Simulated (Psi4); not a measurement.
**CCSD(T)/def2-SVPD run of CHCl2F (dichlorofluoromethane)**

What is the energy change on altering one bond length of CHCl2F (dichlorofluoromethane) at CCSD(T)/def2-SVPD? 

The results are computed with Psi4 1.11.

### 1 Starting point

The species is CHCl2F (5 atoms), meant as a singlet with charge 0. As SMILES, `FC(Cl)Cl`. The shape is that of a PBE0-D4/def2-TZVP optimisation.

Bond lengths: F1–C2 1.340 Å, C2–Cl3 1.759 Å, C2–Cl4 1.759 Å, C2–H5 1.088 Å. Angles: F1–C2–Cl3 109.4°, F1–C2–Cl4 109.4°, Cl3–C2–Cl4 111.6°, F1–C2–H5 109.7°, Cl3–C2–H5 108.4°, Cl4–C2–H5 108.4°.

### 2 The energy at CCSD(T)/def2-SVPD

Contents of job.json:

```json
{
 "schema_name": "qcschema_input",
 "schema_version": 1,
 "molecule": {
  "schema_name": "qcschema_molecule",
  "schema_version": 2,
  "symbols": ["F", "C", "Cl", "Cl", "H"],
  "geometry": [-1.11607225, 0.25038871, 2.32511902, 0.01209425, 0.18783878, 0.05801459, 2.75881117, -1.67580913, 0.23980625, -2.11724915, -0.99248416, -2.20549936, 0.55671332, 2.09079298, -0.49605311],
  "molecular_charge": 0,
  "molecular_multiplicity": 1,
  "fix_symmetry": "c1",
  "fix_com": true,
  "fix_orientation": true
 },
 "driver": "energy",
 "model": {
  "method": "ccsd(t)",
  "basis": "def2-SVPD"
 },
 "keywords": {
  "puream": true,
  "e_convergence": 1e-09,
  "d_convergence": 1e-08,
  "scf_type": "pk",
  "num_frozen_docc": 12
 }
}
```

Launch:

```bash
$ psi4 --qcschema job.json -n 1 --memory 1600MB
```

stdout:

```text
[...]
  Running in c1 symmetry.
[...]
  Nuclear repulsion =  211.954260614538413
[...]
  Multiplicity = 1
[...]
  Nalpha       = 25
  Nbeta        = 25
[...]
    Number of basis functions: 105
[...]
   @RHF iter   1: -1056.40886490504317   -9.39607e-02   3.75143e-03 ADIIS/DIIS
[...]
   @RHF iter  11: -1056.48744643599775   -1.13687e-11   7.75731e-09 DIIS
[...]
    Orbital Energies [Eh]
    ---------------------
    Doubly Occupied:
       1A   -104.837614     2A   -104.837565     3A    -26.349167
       4A    -11.467798     5A    -10.598117     6A    -10.598102
       7A     -8.073221     8A     -8.073208     9A     -8.069526
      10A     -8.069524    11A     -8.069443    12A     -8.069437
      13A     -1.654785    14A     -1.207629    15A     -1.124306
      16A     -0.918046    17A     -0.791303    18A     -0.750553
      19A     -0.733925    20A     -0.613383    21A     -0.581481
      22A     -0.509976    23A     -0.486638    24A     -0.479883
      25A     -0.464736
[...]
  @RHF Final Energy: -1056.48744643599775
   => Energetics <=
    Nuclear Repulsion Energy =            211.9542606145384127
    One-Electron Energy =               -1882.0246823781149033
    Two-Electron Energy =                 613.5829753275786516
    Total Energy =                      -1056.4874464359977537
[...]
 Multipole Moments:
 ------------------------------------------------------------------------------------
     Multipole            Electronic (a.u.)      Nuclear  (a.u.)        Total (a.u.)
 ------------------------------------------------------------------------------------
 L = 1.  Multiply by 2.5417464519 to convert [e a0] to [Debye]
 Dipole X            :         -1.3015259            1.4911829            0.1896570
 Dipole Y            :         40.3644357          -39.8896619            0.4747738
 Dipole Z            :         12.3931644          -12.6386773           -0.2455129
 Magnitude           :                                                    0.5671477
[...]
      * MP2 total energy                      = -1057.116748206763532
[...]
      * CCSD total energy                     = -1057.147692840183026
[...]
      * CCSD(T) total energy                  = -1057.167427809517676
[...]
```

The result, in JSON:

```text
{
 "driver": "energy",
 "model": {
  "method": "ccsd(t)",
  "basis": "def2-SVPD"
 },
 "success": true,
 "return_result": -1057.1674278095177,
 "properties": {
  "calcinfo_nbasis": 105,
  "calcinfo_nmo": 105,
  "calcinfo_nalpha": 25,
  "calcinfo_nbeta": 25,
  "calcinfo_natom": 5,
  "nuclear_repulsion_energy": 211.9542606145384,
  "return_energy": -1057.1674278095177,
  "scf_one_electron_energy": -1882.024682378115,
  "scf_two_electron_energy": 613.5829753275787,
  "scf_dipole_moment": [0.18965702989933697, 0.4747738144370288, -0.24551288753557365],
  "scf_total_energy": -1056.4874464359978,
  "scf_iterations": 11,
  "mp2_same_spin_correlation_energy": -0.17012505628419677,
  "mp2_opposite_spin_correlation_energy": -0.459176714480142,
  "mp2_singles_energy": -1.078347617049352e-25,
  "mp2_doubles_energy": -0.6293017707643388,
  "mp2_correlation_energy": -0.6293017707643388,
  "mp2_total_energy": -1057.1167482067635,
  "ccsd_same_spin_correlation_energy": -0.15594929597209617,
  "ccsd_opposite_spin_correlation_energy": -0.5042971082118852,
  "ccsd_singles_energy": 0.0,
  "ccsd_doubles_energy": -0.6602464041839814,
  "ccsd_correlation_energy": -0.6602464041839815,
  "ccsd_total_energy": -1057.147692840183,
  "ccsd_iterations": 15,
  "ccsd_prt_pr_correlation_energy": -0.679981373518565,
  "ccsd_prt_pr_total_energy": -1057.1674278095177
 }
}
```

Run time: 42 s. Hardware: 1 thread of AMD EPYC 9R45 (Zen 5), shared host; peak memory 0.92 GiB.

### 3 The distorted shape

Contents of input.dat:

```
memory 1600 mb

molecule {
  F     -1.68018573     0.28166557     3.45873360
  C      0.01209425     0.18783878     0.05801459
  Cl     2.75881117    -1.67580913     0.23980625
  Cl    -2.11724915    -0.99248416    -2.20549936
  H      0.55671332     2.09079298    -0.49605311
  units bohr
  symmetry c1
}

set globals {
  basis           def2-SVPD
  reference       rhf
  puream          true
  e_convergence   1e-09
  d_convergence   1e-08
  scf_type        pk
  num_frozen_docc 12
}

energy("ccsd(t)")
print_variables()
```

Launch:

```bash
$ psi4 -n 1 input.dat output.dat
```

output.dat:

```text
[...]
  Running in c1 symmetry.
[...]
  Nuclear repulsion =  193.149095605639616
[...]
  Multiplicity = 1
[...]
  Nalpha       = 25
  Nbeta        = 25
[...]
    Number of basis functions: 105
[...]
   @RHF iter   1: -1056.19043336107597   -5.79319e-01   5.31553e-03 ADIIS/DIIS
[...]
   @RHF iter  13: -1056.35858044910879   -8.86757e-12   8.69996e-09 DIIS
[...]
    Orbital Energies [Eh]
    ---------------------
    Doubly Occupied:
       1A   -104.883363     2A   -104.883310     3A    -26.236585
       4A    -11.518286     5A    -10.641935     6A    -10.641919
       7A     -8.117002     8A     -8.116989     9A     -8.113208
      10A     -8.113198    11A     -8.112950    12A     -8.112942
      13A     -1.429079    14A     -1.248790    15A     -1.155088
      16A     -0.912563    17A     -0.706509    18A     -0.655687
      19A     -0.608079    20A     -0.565750    21A     -0.563996
      22A     -0.521997    23A     -0.516581    24A     -0.497637
      25A     -0.490563
[...]
  @RHF Final Energy: -1056.35858044910879
   => Energetics <=
    Nuclear Repulsion Energy =            193.1490956056396158
    One-Electron Energy =               -1844.2873394446523889
    Two-Electron Energy =                 594.7796633899040444
    Total Energy =                      -1056.3585804491087856
[...]
 Multipole Moments:
 ------------------------------------------------------------------------------------
     Multipole            Electronic (a.u.)      Nuclear  (a.u.)        Total (a.u.)
 ------------------------------------------------------------------------------------
 L = 1.  Multiply by 2.5417464519 to convert [e a0] to [Debye]
 Dipole X            :          0.0935127            0.7204294            0.8139421
 Dipole Y            :         -1.2215182            1.3921803            0.1706621
 Dipole Z            :         -0.5278928           -1.0474528           -1.5753456
 Magnitude           :                                                    1.7813874
[...]
      * MP2 total energy                      = -1057.022349623273385
[...]
      * CCSD total energy                     = -1057.047795620671877
[...]
      * CCSD(T) total energy                  = -1057.076459452827294
[...]
```

It took 47 s on 1 thread of AMD EPYC 9R45 (Zen 5), shared host; peak memory 0.92 GiB.

### 4 Results

At CCSD(T)/def2-SVPD, 12 core orbitals frozen:

| quantity | value |
| --- | --- |
| first shape: total energy | -1057.16743 Eh |
| first shape: HOMO energy (Hartree–Fock orbitals) | -12.65 eV |
| first shape: LUMO energy (Hartree–Fock orbitals) | 2.50 eV |
| first shape: HOMO–LUMO gap (Hartree–Fock orbitals) | 15.14 eV |
| first shape: correlation energy (12 core orbitals frozen) | -680.0 mEh |
| first shape: (T) correction | -19.73 mEh |
| first shape: T1 diagnostic | 0.012 |
| distorted shape: total energy | -1057.07646 Eh |
| distorted shape: HOMO energy (Hartree–Fock orbitals) | -13.35 eV |
| distorted shape: LUMO energy (Hartree–Fock orbitals) | 0.07 eV |
| distorted shape: HOMO–LUMO gap (Hartree–Fock orbitals) | 13.41 eV |
| distorted shape: correlation energy (12 core orbitals frozen) | -717.9 mEh |
| distorted shape: (T) correction | -28.66 mEh |
| distorted shape: T1 diagnostic | 0.023 |
| energy change with the F1–C2 bond stretched from 1.340 to 2.011 Å | 2.475 eV |

What this shows: With the F1–C2 bond stretched from 1.340 to 2.011 Å the energy rises by 2.48 eV (239 kJ/mol). The first shape isn't relaxed at this level, so the change isn't measured from a minimum. The triples (first shape) make up 2.9 % of the correlation energy. The T1 diagnostic (distorted shape) of 0.023 is above the customary mark for such species, so a single reference may not serve. The triples (distorted shape) make up 4.0 % of the correlation energy.
